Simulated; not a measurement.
**Molecular dynamics of CH2ClSi**

Input file:

```yaml
crystal:
  periodic: [false, false, false]
  atoms:
    - { symbol: Si, position_ang: [-0.253977, 0.508671, -0.37196] }
    - { symbol: C, position_ang: [0.58926, -0.540851, 0.654747] }
    - { symbol: Cl, position_ang: [0.906022, -1.984302, 1.382616] }
    - { symbol: H, position_ang: [-1.420834, 0.096405, -1.196234] }
    - { symbol: H, position_ang: [0.179529, 1.920077, -0.469169] }
magnetization:
  spin_polarized: true
  initial_magnetization: 1
basis:
  gaussian: { orbitals: def2-SVP }
hamiltonian:
  xc: pbe0
  dispersion: d4
md:
  timestep: 0.5
  n_steps: 150
  ensemble: nvt_langevin
  temperature: 1000.0
  initial_velocities: maxwell_boltzmann
  seed: 251143
  friction: 0.01
```

Command:

```bash
$ dft run input.yaml --threads 1 --pin off --max-ram 2048MiB --backend cpu --events-out ev --progress --plain --runs-dir out
```

It starts from a relaxed structure.

Output, in part (step lines, the closing report, with atoms numbered from 0):

```
md step     0: t =     0.00 fs  T =   800.0 K  F+E_penalty+E_count = -21450.11677520 eV  E_kin = 0.517040 eV  (56 SCF iters)
[... lines left out ...]
Total energy: -21449.86190681 eV, -788.2678858366 hartree
Atom 0 at     0.047026     0.591034    -0.389473 Å, force    -0.002917    -0.331596    -0.492634 eV/Å
Atom 1 at     0.727212    -0.145784     1.001131 Å, force    -0.687426     0.529737    -0.172230 eV/Å
Atom 2 at     0.820366    -1.723466     1.470851 Å, force     0.516909    -0.588778     0.413133 eV/Å
Atom 3 at     0.172887    -0.183080    -1.658126 Å, force    -0.082631     0.039557    -0.006429 eV/Å
Atom 4 at    -0.491035     1.946077    -0.576469 Å, force     0.256066     0.351080     0.258160 eV/Å
Dipole moment:    -0.154216     0.073602    -0.217082 e Å
```

The steps, from the saved trajectory:

```tsv
time (fs)	T (K)	potential energy less start (eV)
0.0	800	0.000
2.5	761	0.051
5.0	527	0.123
7.5	427	0.153
10.0	450	0.148
12.5	486	0.153
15.0	394	0.210
17.5	263	0.281
20.0	268	0.329
22.5	266	0.304
25.0	465	0.203
27.5	622	0.143
30.0	600	0.175
32.5	525	0.187
35.0	635	0.189
37.5	674	0.169
40.0	658	0.141
42.5	785	0.194
45.0	681	0.267
47.5	539	0.250
50.0	622	0.196
52.5	752	0.183
55.0	687	0.212
57.5	503	0.305
60.0	364	0.366
62.5	492	0.382
65.0	535	0.389
67.5	510	0.347
70.0	547	0.358
72.5	717	0.314
75.0	833	0.255
```

The run went to its last step. The mean temperature of the second half is 38 % below the set value. A run of 0.075 ps of so small a system gives no equilibrium averages.

The same pairs are bonded in the first frame and the last. Pairs count as bonded within 1.25 times the sum of covalent radii (0.12 Å more for H–H).

Last frame:

```xyz
5
Properties=species:S:1:pos:R:3
Si 0.047 0.591 -0.390
C 0.727 -0.146 1.001
Cl 0.820 -1.724 1.471
H 0.173 -0.183 -1.658
H -0.491 1.946 -0.577
```

Time of the run: 6.5 min on 1 thread of Arm Neoverse V1, with other jobs on the host, peak memory 0.14 GiB.
